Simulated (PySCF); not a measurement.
Lewis adducts of B(CH3)3. Gas-phase values, no solvent. One relaxed conformer stands for each flexible species; it need not be the lowest. Strings in code marks are SMILES.

The S1–T1 gap (TDA) from two functionals at the same geometries (B3LYP-D3(BJ)/def2-SVP), both in PySCF: PBE-D3(BJ)/def2-TZVP and B3LYP-D3(BJ)/def2-TZVP. B3LYP has the VWN-RPA correlation part, as in Gaussian. Excitations are Tamm–Dancoff values on a coarser integration grid. The basis has no diffuse functions, so Rydberg states are missing or too high.

```
species                                     B3LYP-D3(BJ)/def2-TZVP (eV)
------------------------------------------  ---------------------------
adduct with H2O ([B(CH3)3(H2O)])                                   0.09
adduct with O(CH3)2 ([B(CH3)3(O(CH3)2)])                           0.13
free base O(CH3)2 (`O(C)C`)                                        0.25
adduct with pyridine ([B(CH3)3(pyridine)])                         0.44
free base CH3OH (`OC`)                                             0.40
adduct with S(CH3)2                                                0.48
```

What does PBE-D3(BJ)/def2-TZVP give for each?


- adduct with H2O ([B(CH3)3(H2O)]): 0.08
- adduct with O(CH3)2 ([B(CH3)3(O(CH3)2)]): 0.08
- free base O(CH3)2 (`O(C)C`): 0.23
- adduct with pyridine ([B(CH3)3(pyridine)]): 0.23
- free base CH3OH (`OC`): 0.36
- adduct with S(CH3)2: 0.38
Over these rows, drawn at random from the members with no instability flagged (it was tested for open shells, ions and some series alone), PBE minus B3LYP-D3(BJ): mean -0.07 eV, from -0.21 eV to -0.01 eV.
